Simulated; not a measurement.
Reaction (formal hydrolysis of a C–C bond): `CCC(C)(C)C(C)C` + H₂O → `CCC(C)(C)O` + `CCC`

Computed with an electronic-structure code on PBE0-D4/def2-TZVP structures; ΔE is electronic, products minus reactants. CCSD(T)/CBS adds triple-zeta CCSD(T) − MP2 to the extrapolated MP2 energy (def2 sets, frozen cores). This one scheme is used for every species. DFT in def2-TZVPP. B3LYP here is the variant with VWN-RPA as its local correlation; programs differ in this. One conformer a species, not always the lowest.

```json
{"level": "PBE-D4", "ΔE (kJ/mol)": "13.4", "difference from CCSD(T)/CBS": "-13.7"}
{"level": "r2SCAN-D4", "ΔE (kJ/mol)": "10.7", "difference from CCSD(T)/CBS": "-16.4"}
{"level": "B3LYP-D4", "ΔE (kJ/mol)": "10.5", "difference from CCSD(T)/CBS": "-16.6"}
{"level": "ωB97X-V", "ΔE (kJ/mol)": "13.0", "difference from CCSD(T)/CBS": "-14.1"}
{"level": "ωB97M-V", "ΔE (kJ/mol)": "17.8", "difference from CCSD(T)/CBS": "-9.3"}
{"level": "B2PLYP", "ΔE (kJ/mol)": "4.1", "difference from CCSD(T)/CBS": "-23.0"}
{"level": "PBE", "ΔE (kJ/mol)": "-2.1", "difference from CCSD(T)/CBS": "-29.2"}
{"level": "PBE0", "ΔE (kJ/mol)": "2.3", "difference from CCSD(T)/CBS": "-24.8"}
{"level": "B3LYP", "ΔE (kJ/mol)": "-13.1", "difference from CCSD(T)/CBS": "-40.2"}
{"level": "MP2/def2-TZVPP", "ΔE (kJ/mol)": "36.1", "difference from CCSD(T)/CBS": "9.0"}
{"level": "SCS-MP2/def2-TZVPP", "ΔE (kJ/mol)": "23.3", "difference from CCSD(T)/CBS": "-3.8"}
{"level": "CCSD/def2-TZVPP", "ΔE (kJ/mol)": "19.2", "difference from CCSD(T)/CBS": "-7.9"}
{"level": "SCS-MP2/def2-QZVPP", "ΔE (kJ/mol)": "24.7", "difference from CCSD(T)/CBS": "-2.4"}
{"level": "HF/CBS(def2)", "ΔE (kJ/mol)": "-20.8", "difference from CCSD(T)/CBS": "-47.9"}
{"level": "MP2/CBS(def2)", "ΔE (kJ/mol)": "38.4", "difference from CCSD(T)/CBS": "11.3"}
{"level": "CCSD/CBS(def2)", "ΔE (kJ/mol)": "21.5", "difference from CCSD(T)/CBS": "-5.6"}
{"level": "CCSD(T)/CBS", "ΔE (kJ/mol)": "27.1", "difference from CCSD(T)/CBS": "0"}
```

Largest T1 diagnostic among the species: 0.009.

From PBE to PBE0 (25 % exact exchange), in def2-TZVPP and without D4, ΔE moves by +4.5 kJ/mol. The D4 term adds +23.6 kJ/mol with B3LYP and +14.0 kJ/mol with PBE0; it sums over pairs of atoms, weighted by their polarisabilities, and B3LYP, whose exchange is more repulsive, gets the larger term. In def2-TZVPP, CCSD(T) changes the Hartree–Fock value by +46.1 kJ/mol (the triples alone add +5.6 kJ/mol) and MP2 changes it by +57.4 kJ/mol.

CCSD(T)/CBS has its own doubt, a few kJ/mol and more with outer-core shells, so smaller differences from it don't rank the levels.

Wall-clock times of runs on species here (3 to 26 atoms): CCSD(T)/def2-QZVPP single point, 1.4 s on 2 threads; PBE-D4/def2-TZVPP single point (4 runs), 0.25 to 2.6 s each on 2 to 6 threads, plus one NVIDIA H100 GPU for 2 of the runs; wB97X-V/def2-TZVPP single point (4 runs), 0.5 to 7.5 s each on 2 to 6 threads, plus one NVIDIA H100 GPU for 2 of the runs; wB97M-V/def2-TZVPP single point (4 runs), 0.55 to 11 s each on 2 to 6 threads, plus one NVIDIA H100 GPU for 2 of the runs; PBE0-D4/def2-TZVP relaxation (4 runs), 0.8 to 13 s each on 2 to 6 threads, plus one NVIDIA H100 GPU for 2 of the runs; PBE0-D4/def2-TZVP vibrational analysis (2 runs), 0.8 s to 1.7 min each on 2 threads. The processor was AMD EPYC 7R13 (where recorded). Some hosts and some GPUs were shared with other jobs. The program was a development build.
